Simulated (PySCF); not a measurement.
**PHF2 (difluorophosphine): M06-2X/STO-6G**

Aim: the vertical singlet–triplet gap of PHF2 (difluorophosphine) at M06-2X/STO-6G, from 2 runs. 

The results are computed with PySCF 2.14.0.

12 further runs of the same task are left out: 6 that didn't finish, 6 set aside as unsound or not needed.

## (1) The molecule

PHF2 has 4 atoms, charge 0, and is taken as a singlet. SMILES: `FPF`. The coordinates come from a GFN2-xTB relaxation.

Bond lengths: F1–P2 1.617 Å, P2–F3 1.617 Å, P2–H4 1.418 Å. Angles: F1–P2–F3 94.7°, F1–P2–H4 92.6°, F3–P2–H4 92.6°.

## (2) The energy at M06-2X/STO-6G

Contents of calc.py:

```python
from pyscf import gto, dft

mol = gto.Mole()
mol.atom = [
    ('F', (1.200700, 0.603880, -0.244050)),
    ('P', (-0.020800, -0.433020, -0.460000)),
    ('F', (-1.177160, 0.665480, -0.195640)),
    ('H', (-0.002740, -0.836340, 0.899690)),
]
mol.max_memory = 1860
mol.basis = 'sto-6g'
mol.spin = 0
mol.verbose = 3
mol.build()

mf = dft.RKS(mol)
mf.xc = 'm06-2x'
mf.grids.level = 5
mf.conv_tol = 1e-10
mf.kernel()
if not mf.converged:
    mf = mf.newton().run(mf.mo_coeff, mf.mo_occ)

e_final = mf.e_tot
print('E(%s) = %.9f' % ('M06-2X', e_final))
```

Started as:

```console
$ OMP_NUM_THREADS=1 python calc.py
```

What it wrote:

```text
converged SCF energy = -539.265883584382
E(M06-2X) = -539.265883584
```

Run time: 3.6 s. Hardware: 1 thread of Arm Neoverse V2, shared host; peak memory 0.2 GiB.

## (3) The triplet, same level

Contents of input.py:

```python
from pyscf import gto, dft

mol = gto.M(
    atom='F 1.200700 0.603880 -0.244050; P -0.020800 -0.433020 -0.460000; F -1.177160 0.665480 -0.195640; H -0.002740 -0.836340 0.899690',
    charge=0,
    verbose=3,
    spin=2,
    basis='sto-6g',
    max_memory=1860,
)

myscf = dft.UKS(mol, xc='m06-2x')
myscf.grids.level = 5
myscf.conv_tol = 1e-10
myscf.kernel()
if not myscf.converged:
    myscf = myscf.newton().run(myscf.mo_coeff, myscf.mo_occ)

e_final = myscf.e_tot
print(f'total energy: {e_final:.8f} hartree')
```

Started as:

```console
$ OMP_NUM_THREADS=1 python input.py
```

What it wrote:

```text
WARN: HOMO 0.0820639093785881 >= LUMO -0.282956080000088

WARN: HOMO 0.0896807510742788 >= LUMO 0.000333042394839

WARN: HOMO 0.0714357255834208 >= LUMO -0.0124309788466705

WARN: HOMO 0.0645370397935142 >= LUMO -0.00242711764711706

WARN: HOMO 0.0657627510475974 >= LUMO -8.00319996869803e-05

WARN: HOMO 0.0645292027614052 >= LUMO -0.000957780489786897

WARN: HOMO 0.0641372506274344 >= LUMO -0.00101758618279585

WARN: HOMO 0.0639429917258617 >= LUMO -0.000659303046849524

WARN: HOMO 0.0638387732613024 >= LUMO -0.000850761257193133

WARN: HOMO 0.0638349797492348 >= LUMO -0.00086103923538855

WARN: HOMO 0.0638344273560942 >= LUMO -0.000859290356414077

WARN: HOMO 0.0638346489280593 >= LUMO -0.000858797108974241

WARN: HOMO 0.0638166181557254 >= LUMO -0.000855081157096926

WARN: HOMO 0.0638285935293122 >= LUMO -0.000857808670894411

WARN: HOMO 0.0638347612427402 >= LUMO -0.000859152862597967

WARN: HOMO 0.0638345159842754 >= LUMO -0.000858359964768796

WARN: HOMO 0.0638340169604431 >= LUMO -0.00085862656004021

converged SCF energy = -538.998582726504  <S^2> = 2.0035508  2S+1 = 3.0023663
total energy: -538.99858273 hartree
```

It took 9.6 s on 1 thread of Arm Neoverse V2, shared host; peak memory 0.22 GiB.

## (4) Results

Level: M06-2X/STO-6G.

| quantity | value |
| --- | --- |
| singlet: total energy | -539.26588 Eh |
| singlet: dipole moment | 1.00 D |
| singlet: HOMO energy | -5.74 eV |
| singlet: LUMO energy | 6.97 eV |
| singlet: HOMO–LUMO gap | 12.70 eV |
| triplet: total energy | -538.99858 Eh |
| triplet: dipole moment | 0.93 D |
| triplet: ⟨S²⟩ | 2.004 |
| vertical energy of the triplet above the singlet | 7.274 eV |

**Reading.** At this shape the triplet lies 7.27 eV (702 kJ/mol) above the singlet. In a minimal basis such a difference can be off by several eV, whatever the method. Mulliken charges (singlet) run from -0.25 on F1 to +0.61 on P2; they depend strongly on the basis. Mulliken charges (triplet) run from -0.20 on F1 to +0.49 on P2.
